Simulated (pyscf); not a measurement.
`[OH][SiH]([OH])[F]` + `[H][H]` → `[OH][SiH2][OH]` + `[FH]`, a four-centre exchange (singlet surface; F–Si, H–H broken, H–Si, F–H formed). PySCF, gas phase, ωB97X-D3(BJ)/def2-SVP geometries. Energies in kJ/mol from the separated reactants.

Small-basis levels: PySCF, no dispersion term, spherical d functions. GFN2-xTB: tblite. Cost: rough CPU time at the saddle relative to B3LYP/6-31G*, from one job on a shared machine.

| level | barrier | reaction energy | cost |
|---|---|---|---|
| HF/STO-3G | 401.0 | +84.5 | 0.04 |
| HF/6-31G* | 338.3 | +164.6 | 0.07 |
| MP2/6-31G* | 293.4 | +190.3 | 0.09 |
| SVWN5/6-31G* | 184.4 | +184.4 | 0.8 |
| B3LYP/STO-3G | 251.5 | +132.9 | 0.5 |
| B3LYP/6-311+G** | 237.2 | +117.3 | 2 |
| PBE/def2-SVP | 189.6 | +143.4 | 1 |
| B3LYP/def2-SVP | 226.4 | +146.3 | 1 |
| GFN2-xTB | 289.9 | +133.9 | – |
| ωB97M-D3(BJ)/def2-TZVP | 244.0 | +148.1 | – |

Against the last row the barrier runs from -59.7 (SVWN5/6-31G*) to +156.9 kJ/mol (HF/STO-3G). ωB97M-D3(BJ)/def2-TZVP has limits of its own. At the saddle there is also a short H–Si contact that neither side keeps. The same reactants have a lower exit, to HO–SiH₂–F + H₂O (barrier +221.2 kJ/mol at ωB97M-D3(BJ)/def2-TZVP, against +244.0 kJ/mol here). This is the saddle that the search found; another between the same sides may lie lower.
